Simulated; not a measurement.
Mulliken charges of C₃H₄F₂, SMILES `C/C(F)=C/F` from r2SCAN/def2-TZVPP (PBE0-D4/def2-TZVP geometry).

```tsv
atom	x (Å)	y (Å)	z (Å)	charge (e)
C1	0.766	-0.539	0.679	-0.103
C2	0.119	0.302	-0.350	0.183
F3	0.974	0.962	-1.142	-0.205
C4	-1.185	0.440	-0.533	0.059
F5	-1.691	1.222	-1.488	-0.195
H6	1.406	-1.292	0.211	0.063
H7	1.393	0.073	1.334	0.063
H8	0.017	-1.046	1.286	0.047
H9	-1.924	-0.065	0.073	0.087
```

By hand: the dipole of these point charges (1 e Å = 4.8032 D).

Σ q r = (0.013, -0.430, 0.523) e Å, of length 0.677 e Å = 3.25 D.

How does the dipole of the full density compare? (Estimate.)

The program gave: (0.015, -0.347, 0.421) e Å, 2.62 D; the point charges give 1.24 times that, at 0° from its direction.

Point charges leave out the atoms' own dipoles, such as those of lone pairs, and Mulliken's split depends on the basis, so the two needn't agree.

Wall times of runs on this molecule (9 atoms): PBE0-D4/def2-TZVPP single point, 2.3 s; PBE0-D4/def2-TZVP relaxation, 18 s. They ran on 2 threads (processor not recorded). The program was a development build.
